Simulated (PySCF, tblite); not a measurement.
# N₂H+: changes of charge, part 3 of 3

tblite 0.8.0 and PySCF 2.14.0. Atoms count from 0. The steps go on from the part before.

## 21. Single point (N2H radical): wavefunction

Geometry: PBE0-D3(BJ)/def2-SVP, that of another charge or spin state.

The job: settings as JSON, then the geometry in Å.

```
{"job": {"kind": "sp", "xc": "MP2", "basis": "aug-cc-pVTZ", "grid": 2}, "charge": 0, "multiplicity": 2}
N      1.079315     0.212534    -0.013097
N     -0.007740     0.100119    -0.008280
H     -1.046548    -0.007288    -0.003703
```

With the program's defaults for keys left out, this is: wavefunction single point, frozen core, gas phase.

What it wrote:

```text
final grid: 27360 points
cycle   1  E = -109.4011960824  dE = -3.306e-02  |g| = 1.045e-01  |ddm| = 5.816e-01
cycle   2  E = -109.4075571953  dE = -6.361e-03  |g| = 5.191e-02  |ddm| = 2.923e-01
cycle   3  E = -109.4090989877  dE = -1.542e-03  |g| = 2.028e-02  |ddm| = 9.122e-02
cycle   4  E = -109.4098693206  dE = -7.703e-04  |g| = 9.690e-03  |ddm| = 1.197e-01
cycle   5  E = -109.4099649785  dE = -9.566e-05  |g| = 3.315e-03  |ddm| = 3.378e-02
cycle   6  E = -109.4099870383  dE = -2.206e-05  |g| = 1.234e-03  |ddm| = 1.481e-02
cycle   7  E = -109.4099910026  dE = -3.964e-06  |g| = 8.632e-04  |ddm| = 4.082e-03
cycle   8  E = -109.4099937579  dE = -2.755e-06  |g| = 6.438e-04  |ddm| = 3.326e-03
cycle   9  E = -109.4099964294  dE = -2.671e-06  |g| = 4.040e-04  |ddm| = 4.504e-03
cycle  10  E = -109.4099975635  dE = -1.134e-06  |g| = 2.308e-04  |ddm| = 3.358e-03
cycle  11  E = -109.4099979633  dE = -3.999e-07  |g| = 1.005e-04  |ddm| = 2.450e-03
cycle  12  E = -109.4099980157  dE = -5.235e-08  |g| = 4.507e-05  |ddm| = 7.941e-04
cycle  13  E = -109.4099980237  dE = -7.986e-09  |g| = 1.646e-05  |ddm| = 3.011e-04
converged SCF energy = -109.4099980237
E(HF, exact integrals) = -109.4100463544
E(MP2) = -109.7851931865
```

Run time: 1.8 s. Hardware: 1 thread of AMD EPYC 9R45, shared host.

## 22. Single point (N2H+): wavefunction

Geometry: PBE0-D3(BJ)/def2-SVP, that of another charge or spin state.

The job: settings as JSON, then the geometry in Å.

```
{"job": {"kind": "sp", "xc": "MP2", "basis": "aug-cc-pVTZ", "grid": 2}, "charge": 1, "multiplicity": 1}
N      0.999564     0.191228    -0.052941
N     -0.067804     0.211588     0.425331
H     -0.889885    -0.042654    -0.196079
```

Method: wavefunction single point, frozen core, gas phase.

What it wrote:

```text
final grid: 27360 points
cycle   1  E = -109.0307622513  dE =  4.705e-01  |g| = 5.778e-01  |ddm| = 3.006e+00
cycle   2  E = -109.1148519872  dE = -8.409e-02  |g| = 1.954e-01  |ddm| = 1.141e+00
cycle   3  E = -109.1211199599  dE = -6.268e-03  |g| = 4.744e-02  |ddm| = 3.268e-01
cycle   4  E = -109.1217426495  dE = -6.227e-04  |g| = 4.057e-02  |ddm| = 1.119e-01
cycle   5  E = -109.1221741484  dE = -4.315e-04  |g| = 1.083e-02  |ddm| = 5.412e-02
cycle   6  E = -109.1223404281  dE = -1.663e-04  |g| = 6.057e-03  |ddm| = 3.808e-02
cycle   7  E = -109.1224157868  dE = -7.536e-05  |g| = 2.406e-03  |ddm| = 3.347e-02
cycle   8  E = -109.1224259765  dE = -1.019e-05  |g| = 7.585e-04  |ddm| = 1.483e-02
cycle   9  E = -109.1224263881  dE = -4.116e-07  |g| = 1.472e-04  |ddm| = 2.890e-03
cycle  10  E = -109.1224264033  dE = -1.522e-08  |g| = 3.374e-05  |ddm| = 5.457e-04
cycle  11  E = -109.1224264043  dE = -1.012e-09  |g| = 1.574e-05  |ddm| = 1.194e-04
converged SCF energy = -109.1224264043
E(HF, exact integrals) = -109.1224769158
E(MP2) = -109.5172312579
```

It took 0.96 s on 1 thread of AMD EPYC 9R45, shared host.

## 23. Single point (N2H radical, [N]=N): wavefunction

Geometry: PBE0-D3(BJ)/def2-SVP.

The job: settings as JSON, then the geometry in Å.

```
{"job": {"kind": "sp", "xc": "MP2", "basis": "aug-cc-pVTZ", "grid": 2}, "charge": 0, "multiplicity": 2}
N      0.999564     0.191228    -0.052941
N     -0.067804     0.211588     0.425331
H     -0.889885    -0.042654    -0.196079
```

With the program's defaults for keys left out, this is: wavefunction single point, frozen core, gas phase.

What it wrote:

```text
final grid: 27360 points
cycle   1  E = -109.4561950973  dE = -4.009e-02  |g| = 1.304e-01  |ddm| = 5.842e-01
cycle   2  E = -109.4637458421  dE = -7.551e-03  |g| = 7.866e-02  |ddm| = 2.810e-01
cycle   3  E = -109.4667000142  dE = -2.954e-03  |g| = 2.979e-02  |ddm| = 1.029e-01
cycle   4  E = -109.4676122260  dE = -9.122e-04  |g| = 1.441e-02  |ddm| = 6.488e-02
cycle   5  E = -109.4680473998  dE = -4.352e-04  |g| = 8.029e-03  |ddm| = 5.330e-02
cycle   6  E = -109.4683104933  dE = -2.631e-04  |g| = 6.846e-03  |ddm| = 3.140e-02
cycle   7  E = -109.4686146753  dE = -3.042e-04  |g| = 6.129e-03  |ddm| = 3.767e-02
cycle   8  E = -109.4690555444  dE = -4.409e-04  |g| = 5.024e-03  |ddm| = 6.310e-02
cycle   9  E = -109.4695209916  dE = -4.654e-04  |g| = 1.914e-03  |ddm| = 1.147e-01
cycle  10  E = -109.4695386013  dE = -1.761e-05  |g| = 9.540e-04  |ddm| = 1.186e-02
cycle  11  E = -109.4695465530  dE = -7.952e-06  |g| = 3.877e-04  |ddm| = 2.106e-02
cycle  12  E = -109.4695470389  dE = -4.859e-07  |g| = 1.721e-04  |ddm| = 6.686e-03
cycle  13  E = -109.4695472283  dE = -1.895e-07  |g| = 5.805e-05  |ddm| = 3.433e-03
cycle  14  E = -109.4695472501  dE = -2.180e-08  |g| = 2.453e-05  |ddm| = 1.039e-03
cycle  15  E = -109.4695472527  dE = -2.523e-09  |g| = 8.124e-06  |ddm| = 2.706e-04
converged SCF energy = -109.4695472527
E(HF, exact integrals) = -109.4695910888
E(MP2) = -109.8347752403
```

Run time: 1.8 s. Hardware: 1 thread of AMD EPYC 9R45, shared host.

## 24. Changes of charge: MP2/aug-cc-pVTZ

This step combines the energies above: geometries from PBE0-D3(BJ)/def2-SVP, zero-point and thermal terms from PBE0-D3(BJ)/def2-SVP.

The job: settings as JSON, then the geometry in Å.

```
{"job": {"kind": "rx", "dirs": [-1], "geom": {"xc": "PBE0", "basis": "def2-SVP", "d3": "d3bj", "grid": 1}, "hess": 1, "level": {"xc": "MP2", "basis": "aug-cc-pVTZ"}}, "charge": 1, "multiplicity": 1}
N      1.079315     0.212534    -0.013097
N     -0.007740     0.100119    -0.008280
H     -1.046548    -0.007288    -0.003703
```

Output (the driver's rows laid out field by field):

```text
ionisation and electron attachment, MP2/aug-cc-pVTZ // PBE0-D3(BJ)/def2-SVP

row 1
  change                  reduction
  charge                  0
  multiplicity            2
  vertical_ev             6.1889
  vertical_s2             0.763
  formula                 HN2
  smiles                  [N]=N
  kept                    yes
  pieces                  1
  point_group             Cs
  adiabatic_electronic_ev 7.5381
  adiabatic_ev            7.6293
  free_energy_ev          7.6902
  s2                      0.86
  bonds_moved             0 1 1.093 1.17; 1 2 1.044 1.061
  spin_on                 0 N 1.132; 1 N -0.279; 2 H 0.147
  charge_moved            0 N -0.438; 1 N -0.348; 2 H -0.214
  vertical_back_ev        8.6408
  relaxation_parent_ev    1.1027
  relaxation_ion_ev       1.3492
  reorganisation_ev       2.4519
```

Run time: 5.7 s. Hardware: 1 thread of AMD EPYC 9R45, shared host.

Energy taken up on oxidation, or given off on reduction (eV; adiabatic with zero-point energy):

```
                    change  product  vertical  adiabatic  free energy  reorganisation  ⟨S²⟩
reduction (multiplicity 2)    [N]=N      6.19       7.63         7.69            2.45  0.86
```

On reduction to multiplicity 2 charge changes most on N0 (-0.44 e), N1 (-0.35 e), H2 (-0.21 e); the spin sits on N0 (1.13), N1 (-0.28), H2 (0.15); the bond N0–N1 goes from 1.093 to 1.170 Å.

## 25. Single point (N2H+): HF/aug-cc-pVTZ

Geometry: PBE0-D3(BJ)/def2-SVP.

The job: settings as JSON, then the geometry in Å.

```
{"job": {"kind": "sp", "xc": "HF", "basis": "aug-cc-pVTZ", "grid": 2}, "charge": 1, "multiplicity": 1}
N      1.079315     0.212534    -0.013097
N     -0.007740     0.100119    -0.008280
H     -1.046548    -0.007288    -0.003703
```

What it wrote:

```text
final grid: 27360 points
cycle   1  E = -109.0863771939  dE =  6.639e-01  |g| = 5.803e-01  |ddm| = 3.134e+00
cycle   2  E = -109.1611843381  dE = -7.481e-02  |g| = 3.143e-01  |ddm| = 1.179e+00
cycle   3  E = -109.1753399206  dE = -1.416e-02  |g| = 9.439e-02  |ddm| = 4.287e-01
cycle   4  E = -109.1770590441  dE = -1.719e-03  |g| = 3.156e-02  |ddm| = 1.460e-01
cycle   5  E = -109.1772740601  dE = -2.150e-04  |g| = 3.763e-03  |ddm| = 6.289e-02
cycle   6  E = -109.1772815896  dE = -7.529e-06  |g| = 1.218e-03  |ddm| = 1.421e-02
cycle   7  E = -109.1772820125  dE = -4.229e-07  |g| = 2.068e-04  |ddm| = 2.859e-03
cycle   8  E = -109.1772820229  dE = -1.042e-08  |g| = 1.831e-05  |ddm| = 5.098e-04
cycle   9  E = -109.1772820230  dE = -1.008e-10  |g| = 1.820e-06  |ddm| = 5.564e-05
converged SCF energy = -109.1772820230
```

It took 0.13 s on 1 thread of AMD EPYC 9R45, shared host.

## 26. Single point (N2H radical): HF/aug-cc-pVTZ

Geometry: PBE0-D3(BJ)/def2-SVP, that of another charge or spin state.

The job: settings as JSON, then the geometry in Å.

```
{"job": {"kind": "sp", "xc": "HF", "basis": "aug-cc-pVTZ", "grid": 2}, "charge": 0, "multiplicity": 2}
N      1.079315     0.212534    -0.013097
N     -0.007740     0.100119    -0.008280
H     -1.046548    -0.007288    -0.003703
```

What it wrote:

```text
final grid: 27360 points
cycle   1  E = -109.4011960824  dE = -3.306e-02  |g| = 1.045e-01  |ddm| = 5.816e-01
cycle   2  E = -109.4075571953  dE = -6.361e-03  |g| = 5.191e-02  |ddm| = 2.923e-01
cycle   3  E = -109.4090989877  dE = -1.542e-03  |g| = 2.028e-02  |ddm| = 9.122e-02
cycle   4  E = -109.4098693206  dE = -7.703e-04  |g| = 9.690e-03  |ddm| = 1.197e-01
cycle   5  E = -109.4099649785  dE = -9.566e-05  |g| = 3.315e-03  |ddm| = 3.378e-02
cycle   6  E = -109.4099870383  dE = -2.206e-05  |g| = 1.234e-03  |ddm| = 1.481e-02
cycle   7  E = -109.4099910026  dE = -3.964e-06  |g| = 8.632e-04  |ddm| = 4.082e-03
cycle   8  E = -109.4099937579  dE = -2.755e-06  |g| = 6.438e-04  |ddm| = 3.326e-03
cycle   9  E = -109.4099964294  dE = -2.671e-06  |g| = 4.040e-04  |ddm| = 4.504e-03
cycle  10  E = -109.4099975635  dE = -1.134e-06  |g| = 2.308e-04  |ddm| = 3.358e-03
cycle  11  E = -109.4099979633  dE = -3.999e-07  |g| = 1.005e-04  |ddm| = 2.450e-03
cycle  12  E = -109.4099980157  dE = -5.235e-08  |g| = 4.507e-05  |ddm| = 7.941e-04
cycle  13  E = -109.4099980237  dE = -7.986e-09  |g| = 1.646e-05  |ddm| = 3.011e-04
converged SCF energy = -109.4099980237
```

It took 0.22 s on 1 thread of AMD EPYC 9R45, shared host.

## 27. Single point (N2H+): HF/aug-cc-pVTZ

Geometry: PBE0-D3(BJ)/def2-SVP, that of another charge or spin state.

The job: settings as JSON, then the geometry in Å.

```
{"job": {"kind": "sp", "xc": "HF", "basis": "aug-cc-pVTZ", "grid": 2}, "charge": 1, "multiplicity": 1}
N      0.999564     0.191228    -0.052941
N     -0.067804     0.211588     0.425331
H     -0.889885    -0.042654    -0.196079
```

What it wrote:

```text
final grid: 27360 points
cycle   1  E = -109.0307622513  dE =  4.705e-01  |g| = 5.778e-01  |ddm| = 3.006e+00
cycle   2  E = -109.1148519872  dE = -8.409e-02  |g| = 1.954e-01  |ddm| = 1.141e+00
cycle   3  E = -109.1211199599  dE = -6.268e-03  |g| = 4.744e-02  |ddm| = 3.268e-01
cycle   4  E = -109.1217426495  dE = -6.227e-04  |g| = 4.057e-02  |ddm| = 1.119e-01
cycle   5  E = -109.1221741484  dE = -4.315e-04  |g| = 1.083e-02  |ddm| = 5.412e-02
cycle   6  E = -109.1223404281  dE = -1.663e-04  |g| = 6.057e-03  |ddm| = 3.808e-02
cycle   7  E = -109.1224157868  dE = -7.536e-05  |g| = 2.406e-03  |ddm| = 3.347e-02
cycle   8  E = -109.1224259765  dE = -1.019e-05  |g| = 7.585e-04  |ddm| = 1.483e-02
cycle   9  E = -109.1224263881  dE = -4.116e-07  |g| = 1.472e-04  |ddm| = 2.890e-03
cycle  10  E = -109.1224264033  dE = -1.522e-08  |g| = 3.374e-05  |ddm| = 5.457e-04
cycle  11  E = -109.1224264043  dE = -1.012e-09  |g| = 1.574e-05  |ddm| = 1.194e-04
converged SCF energy = -109.1224264043
```

Run time: 0.14 s. Hardware: 1 thread of AMD EPYC 9R45, shared host.

## 28. Single point (N₂H radical, [N]=N): HF/aug-cc-pVTZ

Geometry: PBE0-D3(BJ)/def2-SVP.

The job: settings as JSON, then the geometry in Å.

```
{"job": {"kind": "sp", "xc": "HF", "basis": "aug-cc-pVTZ", "grid": 2}, "charge": 0, "multiplicity": 2}
N      0.999564     0.191228    -0.052941
N     -0.067804     0.211588     0.425331
H     -0.889885    -0.042654    -0.196079
```

What it wrote:

```text
final grid: 27360 points
cycle   1  E = -109.4561950973  dE = -4.009e-02  |g| = 1.304e-01  |ddm| = 5.842e-01
cycle   2  E = -109.4637458421  dE = -7.551e-03  |g| = 7.866e-02  |ddm| = 2.810e-01
cycle   3  E = -109.4667000142  dE = -2.954e-03  |g| = 2.979e-02  |ddm| = 1.029e-01
cycle   4  E = -109.4676122260  dE = -9.122e-04  |g| = 1.441e-02  |ddm| = 6.488e-02
cycle   5  E = -109.4680473998  dE = -4.352e-04  |g| = 8.029e-03  |ddm| = 5.330e-02
cycle   6  E = -109.4683104933  dE = -2.631e-04  |g| = 6.846e-03  |ddm| = 3.140e-02
cycle   7  E = -109.4686146753  dE = -3.042e-04  |g| = 6.129e-03  |ddm| = 3.767e-02
cycle   8  E = -109.4690555444  dE = -4.409e-04  |g| = 5.024e-03  |ddm| = 6.310e-02
cycle   9  E = -109.4695209916  dE = -4.654e-04  |g| = 1.914e-03  |ddm| = 1.147e-01
cycle  10  E = -109.4695386013  dE = -1.761e-05  |g| = 9.540e-04  |ddm| = 1.186e-02
cycle  11  E = -109.4695465530  dE = -7.952e-06  |g| = 3.877e-04  |ddm| = 2.106e-02
cycle  12  E = -109.4695470389  dE = -4.859e-07  |g| = 1.721e-04  |ddm| = 6.686e-03
cycle  13  E = -109.4695472283  dE = -1.895e-07  |g| = 5.805e-05  |ddm| = 3.433e-03
cycle  14  E = -109.4695472501  dE = -2.180e-08  |g| = 2.453e-05  |ddm| = 1.039e-03
cycle  15  E = -109.4695472527  dE = -2.523e-09  |g| = 8.124e-06  |ddm| = 2.706e-04
converged SCF energy = -109.4695472527
```

Wall time 0.24 s (1 thread of AMD EPYC 9R45, shared host).

## 29. Changes of charge: HF/aug-cc-pVTZ

This step combines the energies above: geometries from PBE0-D3(BJ)/def2-SVP, zero-point and thermal terms from PBE0-D3(BJ)/def2-SVP.

The job: settings as JSON, then the geometry in Å.

```
{"job": {"kind": "rx", "dirs": [-1], "geom": {"xc": "PBE0", "basis": "def2-SVP", "d3": "d3bj", "grid": 1}, "hess": 1, "level": {"xc": "HF", "basis": "aug-cc-pVTZ"}}, "charge": 1, "multiplicity": 1}
N      1.079315     0.212534    -0.013097
N     -0.007740     0.100119    -0.008280
H     -1.046548    -0.007288    -0.003703
```

Output (the driver's rows laid out field by field):

```text
ionisation and electron attachment, HF/aug-cc-pVTZ // PBE0-D3(BJ)/def2-SVP

row 1
  change                  reduction
  charge                  0
  multiplicity            2
  vertical_ev             6.3325
  vertical_s2             0.763
  formula                 HN2
  smiles                  [N]=N
  kept                    yes
  pieces                  1
  point_group             Cs
  adiabatic_electronic_ev 7.9529
  adiabatic_ev            8.0441
  free_energy_ev          8.1051
  s2                      0.86
  bonds_moved             0 1 1.093 1.17; 1 2 1.044 1.061
  spin_on                 0 N 1.132; 1 N -0.279; 2 H 0.147
  charge_moved            0 N -0.438; 1 N -0.348; 2 H -0.214
  vertical_back_ev        9.4456
  relaxation_parent_ev    1.4927
  relaxation_ion_ev       1.6204
  reorganisation_ev       3.1131
```

Run time: 0.88 s. Hardware: 1 thread of AMD EPYC 9R45, shared host.

Energy taken up on oxidation, or given off on reduction (eV; adiabatic with zero-point energy):

```
                    change  product  vertical  adiabatic  free energy  reorganisation  ⟨S²⟩
reduction (multiplicity 2)    [N]=N      6.33       8.04         8.11            3.11  0.86
```

On reduction to multiplicity 2 charge changes most on N0 (-0.44 e), N1 (-0.35 e), H2 (-0.21 e); the spin sits on N0 (1.13), N1 (-0.28), H2 (0.15); the bond N0–N1 goes from 1.093 to 1.170 Å.

## 30. Outcome

This closing draws on all 3 parts.

| quantity | value |
| --- | --- |
| strongest single infrared mode (GFN2-xTB) | 3186 cm⁻¹, 292 km/mol |
| zero-point energy (GFN2-xTB) | 10.2 kcal/mol |
| point group | Cinfv |
| rotational constants (main isotopes) | 46.69, 46.69 GHz |
| energy given off on adding an electron (PBE0-D3(BJ)/ma-def2-TZVP) | vertical 6.85 eV, adiabatic 8.49 eV |
| energy given off on adding an electron (CCSD(T)/aug-cc-pVTZ) | vertical 6.40 eV, adiabatic 8.18 eV |
| energy given off on adding an electron (MP2/aug-cc-pVTZ) | vertical 6.19 eV, adiabatic 7.63 eV |
| energy given off on adding an electron (HF/aug-cc-pVTZ) | vertical 6.33 eV, adiabatic 8.04 eV |

**Reading.** No mode is imaginary among the 4: a minimum at this level. The strongest single mode, at 3186 cm⁻¹, moves mainly H2. GFN2-xTB is a fitted tight-binding method: band positions and strengths are rough. Its intensities can rank the bands wrongly. The optimisation took 2 steps and gained 0.017 eV; among the close pairs (by a distance rule), N1–H2 changed most, from 1.031 to 1.044 Å (PBE0/def2-SVP). At PBE0-D3(BJ)/ma-def2-TZVP, relaxation with the zero-point term after reduction moves the energy given off from 6.85 eV (vertical) to 8.49 eV (adiabatic, with zero-point energy). In steps 18, 23, 28 the state is spin-contaminated.
